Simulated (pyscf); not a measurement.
HCl + F–HfH(Cl)–Cl → Cl–HfH(Cl)–Cl + HF (four-centre exchange; singlet surface; Cl–H, F–Hf broken, Cl–Hf, F–H formed). Single points on ωB97X-D3(BJ)/def2-SVP structures (PySCF, gas phase). Energies in kJ/mol from the separated reactants.

```json
[
 {"level": "ωB97X-D3(BJ)/def2-TZVP", "barrier": "6.1", "reaction energy": "+10.0"},
 {"level": "PBE/def2-TZVP", "barrier": "14.2", "reaction energy": "+28.2"},
 {"level": "r²SCAN/def2-TZVP", "barrier": "[?]", "reaction energy": "[?]"},
 {"level": "B3LYP-D3(BJ)/def2-TZVP", "barrier": "20.8", "reaction energy": "+23.5"},
 {"level": "PBE0-D3(BJ)/def2-TZVP", "barrier": "11.2", "reaction energy": "+17.2"},
 {"level": "M06-2X/def2-TZVP", "barrier": "[?]", "reaction energy": "+11.0"}
]
```

Task: Fill in the missing entries.

Result: 
- r²SCAN/def2-TZVP, barrier: 9.0
- r²SCAN/def2-TZVP, reaction energy: +25.8
- M06-2X/def2-TZVP, barrier: 9.3

On the reactant side the descent ends in an adduct with a Cl–Hf contact, 33.9 kJ/mol under the separated species and 40.0 kJ/mol under the saddle at ωB97X-D3(BJ)/def2-TZVP. On the product side the descent ends in an adduct with a F–Hf contact, 36.2 kJ/mol under the separated species and 32.3 kJ/mol under the saddle at ωB97X-D3(BJ)/def2-TZVP. At ωB97X-D3(BJ)/def2-TZVP, PBE, r²SCAN, B3LYP-D3(BJ), PBE0-D3(BJ), M06-2X the saddle lies under the separated products, which points to a path from their complex (located at ωB97X-D3(BJ) alone), and parting the products costs more than the saddle. What is counted as formed (Cl–Hf) is already present as a longer contact in the reactant adduct; forming that adduct is a step of its own. What is counted as broken (F–Hf) persists as a longer contact in the product adduct; parting that adduct is a step of its own. One saddle was located; it need not be the lowest between these sides. Elements past Kr carry the def2 core potentials, without spin-orbit coupling.
